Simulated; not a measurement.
We consider antifluorite Mg2Ge, described by r²SCAN+rVV10 (plane waves, PAW).

Run with plane-wave cutoff 600 eV, 10×10×10 k mesh, scalar-relativistic PAW data made under PBE.

Cell (relaxed at this level):

```cif
data_GeMg2
_chemical_formula_sum 'Mg2 Ge1'
_space_group_name_H-M_alt 'P 1'
_space_group_IT_number 1
_cell_length_a 4.49248
_cell_length_b 4.49248
_cell_length_c 4.49248
_cell_angle_alpha 60.000
_cell_angle_beta 60.000
_cell_angle_gamma 60.000
loop_
_space_group_symop_operation_xyz
  'x, y, z'
loop_
_atom_site_label
_atom_site_type_symbol
_atom_site_fract_x
_atom_site_fract_y
_atom_site_fract_z
_atom_site_occupancy
Mg1 Mg 0.25000 0.25000 0.25000 1
Mg2 Mg 0.75000 0.75000 0.75000 1
Ge1 Ge 0.00000 0.00000 0.00000 1
```

Question: Predict the Poisson ratio, Voigt–Reuss–Hill bulk modulus, elastic constant C11, elastic constant C12 and elastic constant C44.

Answer: 
- Poisson ratio = 0.158
- Voigt–Reuss–Hill bulk modulus = 56.6 GPa
- elastic constant C11 = 125 GPa
- elastic constant C12 = 22.2 GPa
- elastic constant C44 = 49.2 GPa

Elastic constants are with the ions relaxed.

Cost on a shared machine: roughly 7 core-minutes.
